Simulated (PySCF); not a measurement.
Cartesian coordinates (Å):
```xyz
7

C      1.4467    -0.2100    -0.2590
C      0.3370     0.4225     0.2127
C     -0.9594    -0.0302     0.0730
H      1.6534    -1.1204    -0.8033
H      0.4908     1.3627     0.7423
H     -1.1778    -0.9586    -0.4409
H     -1.7907     0.5342     0.4753
```
Charge 0, spin multiplicity 3.

Task: Estimate the dipole moment, highest occupied spin orbital and total energy that PBE0-D3(BJ)/def2-TZVP (PySCF) returns for this input.

Result: 
* **dipole moment**: 0.65 D
* **highest occupied spin orbital**: -6.13 eV
* **total energy**: -3169.42 eV
